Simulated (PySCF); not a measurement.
# Run times of cluster calculations

Single jobs in PySCF with density fitting, those on clusters of several parts including the runs of the parts alone, on shared hosts, each launched as `OMP_NUM_THREADS=1 python cluster_run.py task.json out`; times are rough.

| system (of a reaction: its main species) | parts or species | job | basis functions | threads × CPU | wall time | peak memory (GiB) |
| --- | --- | --- | --- | --- | --- | --- |
| GeH3F and cyanide | 2 | CCSD(T) and MP2 interaction energies, CCSD(T) in aug-cc-pVDZ, MP2 up to aug-cc-pVQZ | 471 | 1 × AMD EPYC 9R45 96-Core | 3.9 min | 2.2 |
| Li+ and 2 × ammonia | 3 | vibrations by differences of gradients, PBE0-D3(BJ)/def2-TZVPD | 145 | 1 × AMD EPYC 9R45 96-Core | 2.3 min | 0.61 |
| hydrogen sulfide and carbon monoxide | 2 | interaction energy with counterpoise and decomposition, PBE0-D3(BJ)/def2-TZVPD | 141 | 1 × AMD EPYC 9R45 96-Core | 2.8 s | 0.57 |
| C2H4GeO3 | 1 | core levels, SCAN, 5 core holes | 148 | 1 × AMD EPYC 9R45 96-Core | 16 s | 0.52 |
| Ca2+ and water | 2 | core levels, SCAN, 1 core hole | 79 | 1 × AMD EPYC 9R45 96-Core | 1.1 s | 0.4 |

| system (of a reaction: its main species) | parts or species | job | basis functions | threads × CPU |
| --- | --- | --- | --- | --- |
| sulfur dioxide and hydrogen sulfide | 2 | vibrations by differences of gradients, PBE0-D3(BJ)/def2-SVPD | 116 | 1 × AMD EPYC 9R45 96-Core |
| fluoroform and ammonia | 2 | vibrations by differences of gradients, PBE0-D3(BJ)/def2-SVPD | 141 | 1 × AMD EPYC 9R45 96-Core |
| phosphorus trifluoride and hydrogen sulfide | 2 | vibrations by differences of gradients, PBE0-D3(BJ)/def2-SVPD | 136 | 1 × AMD EPYC 9R45 96-Core |

Q: Estimate wall time and peak memory of the jobs in the second table.

A: sulfur dioxide and hydrogen sulfide, vibrations by differences of gradients: 100 s, 0.81 GiB; fluoroform and ammonia, vibrations by differences of gradients: 3.8 min, 0.62 GiB; phosphorus trifluoride and hydrogen sulfide, vibrations by differences of gradients: 3.4 min, 0.73 GiB.
